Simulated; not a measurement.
Molecule: NO (charge -1, triplet). 
Geometry from a B3LYP-D3(BJ)/def2-TZVP optimisation:
```xyz
2

N      0.0000     0.0000    -0.6755
O      0.0000     0.0000     0.5911
```
Charge -1, spin multiplicity 3.

Computed values are from the program. Correlated levels leave the core frozen; radicals and triplets are spin-unrestricted; no spin-orbit term is included. No relativistic terms. CBS marks a two-point X^-3 extrapolation of the correlation energy; Hartree-Fock from the larger set.

Q: What is the total energy at CCSD(T)/CBS(aug-cc-pVTZ,aug-cc-pVQZ)?

A: -129.7759 Eh.

Q: What is the highest harmonic wavenumber at B3LYP-D3(BJ)/def2-TZVP?

A: 1436 cm⁻¹.

Q: What is the T1 diagnostic at CCSD/aug-cc-pVQZ?

A: 0.032.
